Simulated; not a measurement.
Reaction: C2H4O (SMILES C1CO1) + H+ → C2H5O+ (SMILES C1C[OH+]1)
Each species at its own B3LYP-D3(BJ)/def2-TZVP minimum.

Total energies in hartree. Radicals and triplets start from unrestricted determinants; spin-orbit coupling is neglected. Correlated methods leave the cores frozen. No relativity.

```csv
species,HF/cc-pVTZ,CCSD(T)/cc-pVTZ,HF/cc-pVQZ,CCSD(T)/cc-pVQZ,CCSD(T)/cc-pVDZ,CCSDT(Q)/cc-pVDZ
1: C2H4O (SMILES C1CO1),-152.92582,-153.54365,-152.93709,-153.59103,-153.38090,-153.38268
2: C2H5O+ (SMILES C1C[OH+]1),-153.24103,-153.85167,-153.25157,-153.89657,-153.69212,-153.69396
```

Question: Work out the proton affinity (enthalpy at 298 K, B3LYP-D3(BJ) rigid-rotor harmonic-oscillator terms), positive where energy is released in kcal/mol: take Hartree-Fock from cc-pVQZ, extrapolate the CCSD(T) correlation energy as X^-3 (X = 3, 4), and add CCSDT(Q) - CCSD(T) in cc-pVDZ. The further terms named in the bracket sum to -0.01077 hartree. 1 hartree = 627.51 kcal/mol.

Answer: 
Species 1: correlation (64·(-0.65394) - 27·(-0.61783))/37 = -0.68029; step -0.00178; E1 = -152.93709 + (-0.68029) + (-0.00178) = -153.61916
H+ has no electrons: E = 0
Species 2: correlation (64·(-0.64500) - 27·(-0.61064))/37 = -0.67007; step -0.00184; E2 = -153.25157 + (-0.67007) + (-0.00184) = -153.92348
+1·E1 -1·E2 -0.01077 = 0.29355 hartree = 184.2 kcal/mol.
